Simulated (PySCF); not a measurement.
# C4H7O2−: runs on many settings, part 2 of 2

PySCF 2.14.0. Atoms count from 0.

### Step 4. Indirect couplings: BLYP/IGLO-II

The job: settings as JSON, then the geometry in Å.

```
{"job": {"kind": "j", "xc": "BLYP", "basis": "IGLO-II", "grid": 0, "scf": {"max_cycle": 57}}, "charge": -2, "multiplicity": 1}
C      2.133525     0.621293    -0.102404
O      1.144474     0.925319    -1.046155
C     -0.078157     0.220143    -0.816361
C     -0.686659     0.047491     0.384223
C     -1.996934    -0.776794     0.331882
O     -0.308909     0.455522     1.530179
H      2.937399     1.355328    -0.221030
H      2.547453    -0.390561    -0.260518
H      1.718895     0.674940     0.909715
H     -0.463782    -0.199743    -1.737565
H     -2.790484    -0.223002     0.834828
H     -2.302794    -0.991191    -0.691302
H     -1.858416    -1.718257     0.866783
```

Method: BLYP/IGLO-II.

What it wrote:

```text
RuntimeError: Electron number 49 and spin 0 are not consistent
Note mol.spin = 2S = Nalpha - Nbeta, not 2S+1
```

It took 0.02 s on 1 thread of Arm Neoverse V2, shared host.

**What went wrong.** Charge and multiplicity don't fit the number of electrons: an even count needs an odd multiplicity, and the reverse. The remedy is to mend the charge or the multiplicity.

### Step 5. Nuclear shieldings: X3LYP/6-31G-J

The job, as its differences from that of step 4:

```diff
@@ -1,2 +1,2 @@
-{"job": {"kind": "j", "xc": "BLYP", "basis": "IGLO-II", "grid": 0, "scf": {"max_cycle": 57}}, "charge": -2, "multiplicity": 1}
+{"job": {"kind": "nmr", "xc": "X3LYP", "basis": "6-31G-J", "pop": false}, "charge": -1, "multiplicity": 1}
 C      2.133525     0.621293    -0.102404
```

Level: GIAO X3LYP/6-31G-J NMR shielding, non-relativistic, gas phase.

What it wrote:

```text
coarse grid: 10856 points
cycle   1  E = -306.7014516246  dE =  8.195e-01  |g| = 1.044e+00  |ddm| = 3.435e+00
cycle   2  E = -305.6964469721  dE =  1.005e+00  |g| = 2.367e+00  |ddm| = 8.396e+00
cycle   3  E = -306.8945137699  dE = -1.198e+00  |g| = 3.998e-01  |ddm| = 7.538e+00
cycle   4  E = -306.9272853613  dE = -3.277e-02  |g| = 1.761e-01  |ddm| = 7.310e-01
cycle   5  E = -306.9328669630  dE = -5.582e-03  |g| = 5.963e-02  |ddm| = 2.167e-01
cycle   6  E = -306.9336649181  dE = -7.980e-04  |g| = 1.154e-02  |ddm| = 6.933e-02
cycle   7  E = -306.9337005195  dE = -3.560e-05  |g| = 2.571e-03  |ddm| = 2.497e-02
cycle   8  E = -306.9337019216  dE = -1.402e-06  |g| = 8.494e-04  |ddm| = 4.060e-03
final grid: 104856 points
cycle   9  E = -306.8847035858  dE = -9.683e-05  |g| = 6.943e-03  |ddm| = 2.863e-02
cycle  10  E = -306.8846904164  dE =  1.317e-05  |g| = 1.012e-02  |ddm| = 1.612e-02
cycle  11  E = -306.8847123569  dE = -2.194e-05  |g| = 2.696e-03  |ddm| = 1.339e-02
cycle  12  E = -306.8847137813  dE = -1.424e-06  |g| = 5.159e-04  |ddm| = 4.087e-03
cycle  13  E = -306.8847138196  dE = -3.827e-08  |g| = 2.651e-04  |ddm| = 7.353e-04
cycle  14  E = -306.8847138334  dE = -1.374e-08  |g| = 2.387e-05  |ddm| = 3.063e-04
cycle  15  E = -306.8847138335  dE = -1.248e-10  |g| = 1.063e-05  |ddm| = 4.210e-05
converged SCF energy = -306.8847138335

GIAO shielding tensors (ppm)
atom      isotropic    diamagn.    paramagn.     s11        s22        s33       span
  0 C      132.747     244.128    -111.381     97.421    118.973    181.847     84.426
  1 O      284.644     396.510    -111.866    235.332    259.850    358.749    123.417
  2 C       75.546     253.309    -177.763     -9.609    101.891    134.356    143.965
  3 C       32.783     242.175    -209.392    -70.321     68.267    100.403    170.723
  4 C      160.010     250.788     -90.779    138.293    155.430    186.306     48.013
  5 O       50.924     400.983    -350.059   -221.824    -13.827    388.423    610.247
  6 H       30.386      31.228      -0.842     26.483     28.546     36.130      9.648
  7 H       30.303      29.964       0.339     27.333     28.318     35.259      7.926
  8 H       26.339      28.119      -1.781     19.519     29.185     30.312     10.793
  9 H       28.031      33.155      -5.124     24.491     26.351     33.251      8.760
 10 H       32.165      31.277       0.888     29.844     30.309     36.341      6.497
 11 H       32.185      31.782       0.403     28.202     31.984     36.370      8.168
 12 H       31.834      31.288       0.546     28.994     30.696     35.813      6.819
```

Run time: 7.1 s. Hardware: 1 thread of Arm Neoverse V2, shared host; peak memory 0.51 GiB.

In short: σ C3 32.8, C2 75.5, C0 132.7, C4 160.0, H9 28.03, H6 29.01 ppm (means over like atoms).

### Step 6. NMR shieldings: HSE06/pcSseg-1

The job, as its differences from that of step 5:

```diff
@@ -1,2 +1,2 @@
-{"job": {"kind": "nmr", "xc": "X3LYP", "basis": "6-31G-J", "pop": false}, "charge": -1, "multiplicity": 1}
+{"job": {"kind": "nmr", "xc": "HSE06", "basis": "pcSseg-1", "pop": false}, "charge": -1, "multiplicity": 1}
 C      2.133525     0.621293    -0.102404
```

Method: GIAO HSE06/pcSseg-1 NMR shielding, non-relativistic, gas phase.

What it wrote:

```text
coarse grid: 10856 points
cycle   1  E = -306.4387692303  dE =  7.205e-01  |g| = 9.977e-01  |ddm| = 3.127e+00
cycle   2  E = -304.8259731473  dE =  1.613e+00  |g| = 2.642e+00  |ddm| = 1.077e+01
cycle   3  E = -306.5977816599  dE = -1.772e+00  |g| = 4.661e-01  |ddm| = 1.043e+01
cycle   4  E = -306.6368706223  dE = -3.909e-02  |g| = 2.462e-01  |ddm| = 8.092e-01
cycle   5  E = -306.6480628808  dE = -1.119e-02  |g| = 6.843e-02  |ddm| = 2.826e-01
cycle   6  E = -306.6490440396  dE = -9.812e-04  |g| = 2.087e-02  |ddm| = 7.517e-02
cycle   7  E = -306.6491541924  dE = -1.102e-04  |g| = 4.165e-03  |ddm| = 2.690e-02
cycle   8  E = -306.6491571120  dE = -2.920e-06  |g| = 1.987e-03  |ddm| = 4.715e-03
final grid: 104856 points
cycle   9  E = -306.7074917195  dE = -2.795e-05  |g| = 8.053e-03  |ddm| = 2.590e-02
cycle  10  E = -306.7074653204  dE =  2.640e-05  |g| = 1.354e-02  |ddm| = 1.896e-02
cycle  11  E = -306.7075049926  dE = -3.967e-05  |g| = 2.943e-03  |ddm| = 1.568e-02
cycle  12  E = -306.7075067722  dE = -1.780e-06  |g| = 2.716e-04  |ddm| = 3.479e-03
cycle  13  E = -306.7075067811  dE = -8.833e-09  |g| = 1.659e-04  |ddm| = 4.258e-04
cycle  14  E = -306.7075067862  dE = -5.147e-09  |g| = 2.636e-05  |ddm| = 1.707e-04
cycle  15  E = -306.7075067863  dE = -1.351e-10  |g| = 1.181e-05  |ddm| = 3.541e-05
converged SCF energy = -306.7075067863

GIAO shielding tensors (ppm)
atom      isotropic    diamagn.    paramagn.     s11        s22        s33       span
  0 C      129.227     244.599    -115.372     91.460    113.570    182.650     91.189
  1 O      296.246     395.981     -99.734    245.639    269.085    374.015    128.377
  2 C       78.115     254.615    -176.500     -4.422     95.978    142.789    147.211
  3 C       28.189     244.665    -216.476    -75.652     65.937     94.281    169.933
  4 C      159.486     250.452     -90.966    137.928    152.809    187.722     49.794
  5 O       50.921     403.415    -352.493   -206.551    -12.185    371.500    578.051
  6 H       28.885      29.770      -0.885     25.083     26.783     34.788      9.706
  7 H       28.974      30.323      -1.349     25.668     27.354     33.900      8.232
  8 H       24.712      29.732      -5.020     18.098     27.276     28.762     10.664
  9 H       26.515      34.567      -8.051     23.423     24.139     31.985      8.562
 10 H       30.803      30.121       0.682     28.249     29.022     35.138      6.889
 11 H       30.648      31.543      -0.894     26.712     30.487     34.746      8.034
 12 H       30.389      30.672      -0.284     27.181     29.228     34.758      7.577
```

Run time: 20 s. Hardware: 1 thread of Arm Neoverse V2, shared host; peak memory 0.67 GiB.

This run: δ C3 158.0, C2 108.1, C0 57.0, C4 26.7, H9 5.20, H6 4.20 ppm (means over like atoms).

### Step 7. Side by side: NMR shifts

Isotropic shieldings (ppm) of some atoms, chosen among heavy atoms and hydrogens apart, means over like atoms, with basis size and wall time:

```tsv
run	C3	C2	C4	H9	H6	O5	O1	functions	time
revPBE/def2-SVPD	46.8	92.4	166.5	26.28	27.26	78.3	287.9	182	30 s
X3LYP/6-31G-J	32.8	75.5	160.0	28.03	29.01	50.9	284.6	100	7.1 s
HSE06/pcSseg-1	28.2	78.1	159.5	26.52	27.52	50.9	296.2	137	20 s
```

### Step 8. Outcome

What follows sums up all 2 parts.

| quantity | value |
| --- | --- |
| 13C shifts against TMS (revPBE/def2-SVPD) | 143.6, 98.0, 55.1, 24.0 ppm |
| 1H shifts against TMS (revPBE/def2-SVPD, means over atoms taken as alike) | 5.64, 4.65, 1.35 ppm |
| 17O shifts against H2O (revPBE/def2-SVPD) | 257.8, 48.1 ppm |
| largest coupling of the table (LDA/cc-pVDZ) | 1J(C,H) C2–H9, 142.4 Hz |
| range of the shielding of O5 | 50.9 to 78.3 ppm |
| property runs in this session | 5, of which 1 failed and 0 gave unsound results |

What this shows: Single values in the summary come from the first sound run of each kind (revPBE/def2-SVPD; LDA/cc-pVDZ), which need not be the best level. At revPBE/def2-SVPD: Shielding is most anisotropic at O5 (span 543 ppm, paramagnetic term -314 ppm). In the run at LDA/cc-pVDZ, the largest coupling of the table is C2–H9, 142.4 Hz, of which the Fermi-contact term gives 140.9 Hz. Couplings across rotatable bonds belong to this one conformer; where others are populated, the observed values are averages. Across the 3 runs the shielding of O5 moves most, between 50.9 (HSE06/pcSseg-1) and 78.3 ppm (revPBE/def2-SVPD). Couplings from bases without tight functions are rough. At revPBE/def2-SVPD the HOMO lies above zero (+1.35 eV), as often for anions in the gas phase: self-interaction error lifts it, or the electron is held by the finite basis alone; counter-ions and solvent are missing.
